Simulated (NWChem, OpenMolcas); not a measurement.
## How methods differ on C2HF3 (trifluoroethylene)

C2HF3: 6 atoms, total charge 0, spin state singlet. SMILES: `FC=C(F)F`. The coordinates come from a PBE0-D4/def2-TZVP relaxation.

Quantity: the dipole moment, in D. The values are calculated.

| level | kind | program | value (D) | CPU time |
| --- | --- | --- | --- | --- |
| HF/def2-SVPD | Hartree–Fock | NWChem | 1.50 | 22 s |
| SVWN5/def2-SVPD | LDA | OpenMolcas | 1.21 | – |
| TPSS/def2-SVPD | meta-GGA | OpenMolcas | 1.20 | – |
| r2SCAN/def2-SVPD | meta-GGA | OpenMolcas | 1.20 | – |
| BHLYP/def2-SVPD | global hybrid | OpenMolcas | 1.41 | – |
| M06-2X/def2-SVPD | hybrid meta-GGA | NWChem | ? | 25 s |
| PBE0/def2-SVPD | global hybrid | OpenMolcas | ? | – |
| wB97X/def2-SVPD | range-separated hybrid | NWChem | 1.31 | 1.9 min |

Task: Estimate the missing values from the other rows.

Result: As computed at these levels: M06-2X/def2-SVPD: 1.36 D; PBE0/def2-SVPD: 1.28 D. The values span 1.20 to 1.50 D. CPU times are rough (shared hosts, several kinds of processor): they show what a rung costs within a factor of a few.

Hardware for the timed runs behind this: one thread of various AMD EPYC, Arm Neoverse and Intel Xeon processors. The machines were shared with other jobs.
